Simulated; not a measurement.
# Al2H4S: active-space calculation in Python

Wanted for Al2H4S: an active-space calculation. SMILES: [AlH2][S][AlH2].

Program: an electronic-structure code through its Python package. The levels of theory stand in the script. These are calculated values, not measurements.

## Step 1: Starting point

Bond lengths: Al1–S2 2.220 Å, S2–Al3 2.240 Å, Al1–H4 1.592 Å, Al1–H5 1.641 Å, Al3–H6 1.626 Å, Al3–H7 1.624 Å. Angles: Al1–S2–Al3 90.1°, S2–Al1–H4 122.5°, S2–Al1–H5 120.5°, H4–Al1–H5 117.0°, S2–Al3–H6 120.7°, S2–Al3–H7 121.7°, H6–Al3–H7 117.5°.

The script holds or builds the structure itself.

## Step 2: Script

The input, cas_al2h4s.py:

```python
# -*- coding: utf-8 -*-
"""Active-space calculation on Al2H4S."""

import warnings

import dft
from ase import Atoms


def main():
    warnings.simplefilter("ignore", dft.DeckWarning)

    atoms = Atoms(["Al", "S", "Al", "H", "H", "H", "H"], positions=[
        [-1.3715, 0.2618, -0.7382],
        [-0.894, -1.005, 1.0218],
        [1.2664, -0.4367, 0.8519],
        [-1.2977, -0.2849, -2.2316],
        [-1.7978, 1.8338, -0.5402],
        [1.8505, 0.8566, 1.6453],
        [2.3055, -1.2936, -0.0549],
    ])
    molecule = dft.Crystal.molecule_from_ase(atoms)

    calc = (
        molecule.calculation()
        .basis(gaussian="cc-pVDZ")
        .correlation(active_electrons=6, active_orbitals=6)
    )
    for method in [None, "sc_nevpt2"]:
        data = (calc if method is None else calc.correlation(method)).run(threads=1).report
        space = data["configurations"]
        state = space["states"][0]
        print(method or "casscf", f"total {data['free_energy_ev'] / 27.211386246:.6f} Ha, active-space state {state['energy']['hartree']:.6f} Ha, mean field {data['reference_energy_ev'] / 27.211386246:.6f} Ha")
        print("  determinants", state["n_determinants"], " natural occupations", [round(n, 3) for n in space["natural_occupations"]])


if __name__ == "__main__":
    main()
```

## Step 3: Running it

Command:

```
python cas_al2h4s.py
```

Log:

```text
casscf total -883.791150 Ha, active-space state -883.791150 Ha, mean field -883.741149 Ha
  determinants 400  natural occupations [1.985, 1.983, 1.963, 0.028, 0.023, 0.018]
sc_nevpt2 total -883.998868 Ha, active-space state -883.791106 Ha, mean field -883.741149 Ha
  determinants 400  natural occupations [1.985, 1.983, 1.962, 0.028, 0.023, 0.018]
```

Wall time 13 s (1 thread of AMD EPYC 7B13 (Zen 3), shared host); peak memory 0.23 GiB.

## Step 4: Run by run

One row for each of the 2 runs:

```csv
run,method,energy (eV),SCF cycles,CPU time (s)
1,not set,-24049.1823,11,5.3
2,sc_nevpt2,-24054.8347,11,7.3
```

## Step 5: Summary of results

| quantity | value |
| --- | --- |
| natural occupations | 1.985, 1.983, 1.963, 0.028, 0.023, 0.018 |
| runs compared | 2 |

**Reading.** The natural occupations stay near whole numbers, so one determinant describes the state well. Both runs converged. The geometry is a force-field or estimated start, not a minimum of this method, and the basis set is short of its limit. The active space starts as a window about the frontier orbitals and is then optimised, not chosen by chemistry.
